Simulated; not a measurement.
Program: an electronic-structure code.

The input (input.yaml):

```yaml
crystal:
  periodic: [false, false, false]
  atoms:
    - { symbol: O, position_ang: [0.814578, -1.218484, 0.822921] }
    - { symbol: C, position_ang: [0.047401, -0.353356, 0.155845] }
    - { symbol: O, position_ang: [-1.161611, -0.770859, -0.214919] }
    - { symbol: O, position_ang: [0.553962, 0.964597, -0.125673] }
    - { symbol: H, position_ang: [-0.254329, 1.378102, -0.638175] }
magnetization:
  spin_polarized: true
  initial_magnetization: 1
basis:
  gaussian: { orbitals: STO-3G }
hamiltonian:
  xc: revpbe
md:
  timestep: 1.0
  n_steps: 25
  ensemble: npt_langevin
  temperature: 500.0
  initial_velocities: maxwell_boltzmann
  seed: 333391
  friction: 0.01
  pressure: 1.0
```

Run as:

```bash
$ dft run input.yaml --threads 1 --pin off --max-ram 2048MiB --backend cpu --events-out ev --progress --plain --runs-dir out
```

Does this input run?

The program refused the input.

```
Error: invalid value for `basis.gaussian`: such a run doesn't read md.pressure; remove what it names
```

Cost: the revPBE/STO-3G dynamics run behind this (5 atoms in its input) lasted 0.02 s of wall time on one thread of Arm Neoverse V2. The host was shared with other jobs. The program was a development build.
